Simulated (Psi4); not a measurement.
**CHClF2 (difluorochloromethane) at DSD-PBEP86/6-311+G(d,p) (density fitting for correlation)**

What is the vertical singlet–triplet gap of CHClF2 (difluorochloromethane) at DSD-PBEP86/6-311+G** (density fitting for correlation)? 

Program for the calculation: Psi4 1.11.

2 further runs of the same task are left out: 2 set aside as unsound or not needed.

**1. Starting point**

The species is CHClF2 (5 atoms), meant as a singlet with charge 0. SMILES: `FC(F)Cl`. The coordinates come from a PBE0-D4/def2-TZVP relaxation.

Bond lengths: F1–C2 1.334 Å, C2–F3 1.334 Å, C2–Cl4 1.763 Å, C2–H5 1.090 Å. Angles: F1–C2–F3 108.3°, F1–C2–Cl4 109.7°, F3–C2–Cl4 109.7°, F1–C2–H5 110.0°, F3–C2–H5 110.0°, Cl4–C2–H5 109.0°.

**2. A single-point energy at DSD-PBEP86/6-311+G(d,p) (density fitting for correlation)**

The input, job.in:

```
memory 1600 MB

molecule {
  F      0.038900    -0.568100     1.222300
  C      0.109400     0.023600     0.028300
  F      0.844200    -0.745900    -0.776900
  Cl    -1.511000     0.208900    -0.640800
  H      0.568600     1.007800     0.125800
  symmetry c1
}

set globals {
  basis                6-311+G**
  puream               true
  e_convergence        1e-09
  d_convergence        1e-08
  scf_type             pk
  dft_radial_points    99
  dft_spherical_points 590
  num_frozen_docc      8
}

E = energy("dsd-pbep86")
print_variables()
```

On the command line:

```sh
psi4 -i job.in -o job.out -n 1
```

job.out:

```text
[...]
  Running in c1 symmetry.
[...]
  Nuclear repulsion =  168.406744960820134
[...]
  Multiplicity = 1
[...]
  Nalpha       = 21
  Nbeta        = 21
[...]
    Number of basis functions: 102
[...]
   @RKS iter   1:  -697.53611731679894   -2.68910e-01   3.92309e-03 DIIS/ADIIS
[...]
   @RKS iter  11:  -697.59177325806604    1.13687e-13   4.65885e-09 DIIS
[...]
    Orbital Energies [Eh]
    ---------------------
    Doubly Occupied:
       1A   -103.715015     2A    -25.785768     3A    -25.785724
       4A    -11.113546     5A    -10.214068     6A     -7.781327
       7A     -7.775557     8A     -7.775500     9A     -1.580537
      10A     -1.512754    11A     -1.078383    12A     -0.881047
      13A     -0.754793    14A     -0.738890    15A     -0.704979
      16A     -0.625541    17A     -0.594186    18A     -0.592377
      19A     -0.505924    20A     -0.446201    21A     -0.442265
[...]
  @RKS Final Energy:  -697.59177325806604
   => Energetics <=
    Nuclear Repulsion Energy =            168.4067449608201343
    One-Electron Energy =               -1300.0900701932728225
    Two-Electron Energy =                 449.6963225462834544
    DFT Exchange-Correlation Energy =     -15.6047705718968164
    Empirical Dispersion Energy =           0.0000000000000000
    VV10 Nonlocal Energy =                  0.0000000000000000
    Total Energy =                       -697.5917732580660413
[...]
 Multipole Moments:
 ------------------------------------------------------------------------------------
     Multipole            Electronic (a.u.)      Nuclear  (a.u.)        Total (a.u.)
 ------------------------------------------------------------------------------------
 L = 1.  Multiply by 2.5417464519 to convert [e a0] to [Debye]
 Dipole X            :         -0.1482952            0.3419783            0.1936831
 Dipole Y            :         -1.0015491            1.6382840            0.6367349
 Dipole Z            :          0.0291322           -0.0079884            0.0211437
 Magnitude           :                                                    0.6658765
[...]
```

Run time: 23 s. Hardware: 1 thread of Intel Xeon Platinum 8259CL at 2.50GHz (Skylake/Cascade Lake), shared host; peak memory 0.65 GiB.

**3. The triplet at the same level**

The input, job.py:

```python
import psi4

psi4.set_memory('1600 MB')
psi4.set_num_threads(1)
psi4.core.set_output_file('run.log', False)

geom = psi4.geometry("""
0 3
F      0.07351035    -1.07355341     2.30981224
C      0.20673604     0.04459754     0.05347925
F      1.59530679    -1.40954672    -1.46812823
Cl    -2.85537617     0.39476379    -1.21093650
H      1.07449827     1.90446599     0.23772755
units au
symmetry c1
""")

psi4.set_options({
    'basis': '6-311+G**',
    'reference': 'uks',
    'puream': True,
    'e_convergence': 1e-09,
    'd_convergence': 1e-08,
    'scf_type': 'pk',
    'dft_radial_points': 99,
    'dft_spherical_points': 590,
    'num_frozen_docc': 8,
    'maxiter': 100,
})

e_tot, wfn = psi4.energy("DSD-PBEP86", return_wfn=True)
print('E =', round(e_tot, 9))
```

On the command line:

```sh
python job.py
```

run.log:

```text
[...]
  Running in c1 symmetry.
[...]
  Nuclear repulsion =  168.406745107475018
[...]
  Multiplicity = 3
[...]
  Nalpha       = 22
  Nbeta        = 20
[...]
    Number of basis functions: 102
[...]
   @UKS iter   1:  -697.25968176466426    7.52552e-03   3.54640e-03 ADIIS/DIIS
[...]
   @UKS iter  18:  -697.32636770674412   -4.66116e-12   6.40598e-09 DIIS
[...]
   @S^2 Observed:                2.009118529E+00
[...]
    Orbital Energies [Eh]
    ---------------------
    Alpha Occupied:
       1A   -103.802814     2A    -25.760391     3A    -25.760353
       4A    -11.015804     5A    -10.297468     6A     -7.877837
       7A     -7.859805     8A     -7.853138     9A     -1.555979
      10A     -1.487930    11A     -1.161163    12A     -0.885381
      13A     -0.735817    14A     -0.724061    15A     -0.715120
      16A     -0.609020    17A     -0.603556    18A     -0.572497
      19A     -0.566412    20A     -0.513178    21A     -0.509452
      22A     -0.173820
    Alpha Virtual:
      23A      0.043253    24A      0.070998    25A      0.083678
[...]
  @UKS Final Energy:  -697.32636770674412
   => Energetics <=
    Nuclear Repulsion Energy =            168.4067451074750181
    One-Electron Energy =               -1299.4852798503816302
    Two-Electron Energy =                 449.3673174243002677
    DFT Exchange-Correlation Energy =     -15.6151503881378861
    Empirical Dispersion Energy =           0.0000000000000000
    VV10 Nonlocal Energy =                  0.0000000000000000
    Total Energy =                       -697.3263677067442359
[...]
 Multipole Moments:
 ------------------------------------------------------------------------------------
     Multipole            Electronic (a.u.)      Nuclear  (a.u.)        Total (a.u.)
 ------------------------------------------------------------------------------------
 L = 1.  Multiply by 2.5417464519 to convert [e a0] to [Debye]
 Dipole X            :         -0.4951261            0.3419783           -0.1531478
 Dipole Y            :         -1.0154767            1.6382840            0.6228074
 Dipole Z            :         -0.1093284           -0.0079884           -0.1173168
 Magnitude           :                                                    0.6520019
[...]
```

On the terminal:

```text
E = -697.677490497
```

Run time: 33 s. Hardware: 1 thread of Intel Xeon Platinum 8259CL at 2.50GHz (Skylake/Cascade Lake), shared host; peak memory 0.65 GiB.

**4. Summary of results**

At DSD-PBEP86/6-311+G** (density fitting for correlation), 8 core orbitals frozen:

```
                                                         quantity          value
                                            singlet: total energy  -697.95414 Eh
                       singlet: HOMO energy (SCF part's orbitals)      -12.03 eV
                       singlet: LUMO energy (SCF part's orbitals)        1.32 eV
                     singlet: HOMO–LUMO gap (SCF part's orbitals)       13.36 eV
                                            triplet: total energy  -697.67749 Eh
triplet: HOMO energy (SCF part's orbitals) (highest over α and β)       -4.73 eV
 triplet: LUMO energy (SCF part's orbitals) (lowest over α and β)       -4.35 eV
                                                    triplet: ⟨S²⟩          2.009
                 vertical energy of the triplet above the singlet       7.528 eV
```

In words: At this shape the triplet lies 7.53 eV (174 kcal/mol) above the singlet.
